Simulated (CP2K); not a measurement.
# C2H2OS (SMILES OC1=CS1): GFN1-xTB

What is the energy difference between two shapes of C2H2OS at GFN1-xTB? 

The results are computed with CP2K 2026.2.

3 further runs of the same task are left out: 1 that didn't finish, 2 set aside as unsound or not needed.

### Step 1. The system as given

C2H2OS: 6 atoms, total charge 0, spin state singlet. SMILES: `OC1=CS1`. The coordinates come from a GFN2-xTB relaxation. This is one conformer, not always the lowest.

Bond lengths: O1–C2 1.309 Å, C2–C3 1.289 Å, C2–S4 1.806 Å, C3–S4 1.877 Å, O1–H5 0.968 Å, C3–H6 1.057 Å. Angles: O1–C2–C3 152.3°, O1–C2–S4 135.2°, C3–C2–S4 72.5°, C2–C3–S4 66.6°, C2–S4–C3 40.9°, C2–O1–H5 111.8°, C2–C3–H6 157.5°, S4–C3–H6 135.9°.

### Step 2. A single-point energy at GFN1-xTB

Contents of molecule.xyz:

```xyz
6

O     -0.571270     0.514980    -1.338900
C     -0.090820    -0.130100    -0.305600
C      0.356290    -0.179040     0.902630
S      0.313180    -1.852590     0.054600
H     -0.656520     1.462960    -1.163610
H      0.649150     0.183790     1.850880
```

Contents of gas.inp:

```
&GLOBAL
    PROJECT_NAME gas
    RUN_TYPE ENERGY
    PRINT_LEVEL MEDIUM
&END GLOBAL

&FORCE_EVAL
    METHOD QUICKSTEP
    &DFT
        &QS
            METHOD XTB
            EPS_DEFAULT 1.0E-10
            &XTB
                GFN_TYPE 1
                CHECK_ATOMIC_CHARGES F
            &END XTB
        &END QS
        &POISSON
            PERIODIC NONE
            POISSON_SOLVER ANALYTIC
        &END POISSON
        &SCF
            SCF_GUESS ATOMIC
            EPS_SCF 1.0E-07
            MAX_SCF 80
            ADDED_MOS 8
            &DIAGONALIZATION
                ALGORITHM STANDARD
            &END DIAGONALIZATION
            &MIXING
                METHOD BROYDEN_MIXING
                ALPHA 0.3
                NBUFFER 8
            &END MIXING
            &SMEAR ON
                METHOD FERMI_DIRAC
                ELECTRONIC_TEMPERATURE [K] 300
            &END SMEAR
        &END SCF
        &PRINT
            &MOMENTS
                PERIODIC F
                REFERENCE COM
                MAX_MOMENT 1
            &END MOMENTS
            &MO ON
                ENERGIES T
                OCCUPATION_NUMBERS T
                NDIGITS 6
                &EACH
                    QS_SCF 0
                &END EACH
                ADD_LAST NUMERIC
            &END MO
            &HIRSHFELD OFF
            &END HIRSHFELD
        &END PRINT
    &END DFT
    &SUBSYS
        &CELL
            ABC 13.3 15.3 15.2
            PERIODIC NONE
        &END CELL
        &TOPOLOGY
            COORD_FILE_NAME molecule.xyz
            COORD_FILE_FORMAT XYZ
            &CENTER_COORDINATES
            &END CENTER_COORDINATES
        &END TOPOLOGY
    &END SUBSYS
&END FORCE_EVAL
```

The run is started by

```console
OMP_NUM_THREADS=1 cp2k.psmp -i gas.inp > gas.out 2>&1
```

Log:

```text
CP2K| version string:                                       CP2K version 2026.2
[...]
 GLOBAL| Method name                                                        CP2K
[...]
 GLOBAL| Run type                                                         ENERGY
[...]
                             - Atoms:                                          6
[...]
                             - Spherical basis functions:                     25
[...]
 Number of electrons:                                                         22
[...]
     1 NoMix/Diag. 0.30E+00    0.0     1.74738735       -13.4497768744 -1.34E+01
[...]
    40 Broy./Diag. 0.30E+00    0.0     0.00000001       -13.5857740394 -1.15E-07
  *** SCF run converged in    40 steps ***
[...]
  Fermi energy:                                                -0.25862796998374
[...]
 TB_DIPOLE| Moment [Debye]         -0.24214504       2.86886136       0.56995304
 TB_DIPOLE| Derivative [a.u.]       0.00000000       0.00000000       0.00000000
[...]
 ENERGY| Total FORCE_EVAL ( QS ) energy [hartree]            -13.585774039445148
[...]
```

Run time: 2.2 s. Hardware: 1 thread of AMD EPYC, shared host; peak memory 0.19 GiB.

### Step 3. The distorted shape, same level

Contents of molecule.xyz:

```xyz
6

O     -0.551060     0.477117    -1.352189
C     -0.117146    -0.123339    -0.318528
C      0.310790    -0.187123     0.945932
S      0.370085    -1.937352     0.095439
H     -0.561312     1.432583    -1.171107
H      0.697439     0.190551     1.852967
```

Contents of molecule.inp:

```
&GLOBAL
  PROJECT molecule
  RUN_TYPE ENERGY
  PRINT_LEVEL MEDIUM
&END
&FORCE_EVAL
  METHOD QS
  &DFT
    CHARGE 0
    MULTIPLICITY 1
    ! Quickstep
    &QS
      METHOD XTB
      EPS_DEFAULT 1.0E-10
      &XTB
        GFN_TYPE 1
        CHECK_ATOMIC_CHARGES F
      &END
    &END
    &POISSON
      PERIODIC NONE
      POISSON_SOLVER ANALYTIC
    &END
    ! self-consistent field
    &SCF
      SCF_GUESS ATOMIC
      EPS_SCF 1.0E-07
      MAX_SCF 80
      ADDED_MOS 8
      &DIAGONALIZATION
        ALGORITHM STANDARD
      &END
      &MIXING
        METHOD BROYDEN_MIXING
        ALPHA 0.3
        NBUFFER 8
      &END
      &SMEAR ON
        METHOD FERMI_DIRAC
        ELECTRONIC_TEMPERATURE [K] 300
      &END
    &END
    &PRINT
      &MOMENTS
        PERIODIC F
        REFERENCE COM
        MAX_MOMENT 1
      &END
      &MO ON
        ENERGIES T
        OCCUPATION_NUMBERS T
        NDIGITS 6
        &EACH
          QS_SCF 0
        &END
        ADD_LAST NUMERIC
      &END
      &HIRSHFELD OFF
      &END
    &END
  &END
  &SUBSYS
    ! box in angstrom
    &CELL
      ABC [angstrom] 13.3 15.4 15.2
      PERIODIC NONE
    &END
    &TOPOLOGY
      COORD_FILE_NAME molecule.xyz
      COORD_FILE_FORMAT XYZ
      &CENTER_COORDINATES
      &END
    &END
  &END
&END
```

The run is started by

```console
OMP_NUM_THREADS=1 cp2k.psmp -i molecule.inp -o molecule.out
```

Log:

```text
CP2K| version string:                                       CP2K version 2026.2
[...]
 GLOBAL| Method name                                                        CP2K
[...]
 GLOBAL| Run type                                                         ENERGY
[...]
                             - Atoms:                                          6
[...]
                             - Spherical basis functions:                     25
[...]
 Number of electrons:                                                         22
[...]
     1 NoMix/Diag. 0.30E+00    0.0     1.84872236       -13.4186883026 -1.34E+01
[...]
    40 Broy./Diag. 0.30E+00    0.0     0.00000007       -13.5744440548 -9.21E-07
  *** SCF run converged in    40 steps ***
[...]
  Fermi energy:                                                -0.27034164571159
[...]
 TB_DIPOLE| Moment [Debye]         -0.26532773       3.16351903       0.28429184
 TB_DIPOLE| Derivative [a.u.]       0.00000000       0.00000000       0.00000000
[...]
 ENERGY| Total FORCE_EVAL ( QS ) energy [hartree]            -13.574444054762420
[...]
```

Wall time 2.1 s (1 thread of AMD EPYC, shared host); peak memory 0.19 GiB.

### Step 4. What came out

Level: GFN1-xTB.

| quantity | value |
| --- | --- |
| first shape: total energy | -13.58577 Eh |
| first shape: dipole moment (from atomic charges alone) | 2.93 D |
| first shape: HOMO energy | -9.72 eV |
| first shape: LUMO energy | -6.14 eV |
| first shape: HOMO–LUMO gap | 3.58 eV |
| first shape: dispersion energy | -4.32 kJ/mol |
| distorted shape: total energy | -13.57444 Eh |
| distorted shape: dipole moment (from atomic charges alone) | 3.19 D |
| distorted shape: HOMO energy | -9.76 eV |
| distorted shape: LUMO energy | -6.46 eV |
| distorted shape: HOMO–LUMO gap | 3.30 eV |
| distorted shape: dispersion energy | -4.31 kJ/mol |
| energy change with the atoms displaced | 0.308 eV |

With the atoms displaced the energy rises by 0.31 eV (7.1 kcal/mol). The first shape isn't relaxed at this level, so the change isn't measured from a minimum. The dipole (first shape) comes from point charges on the atoms alone, without atomic dipoles, so it is partial. The dipole (distorted shape) comes from point charges on the atoms alone, without atomic dipoles, so it is partial.
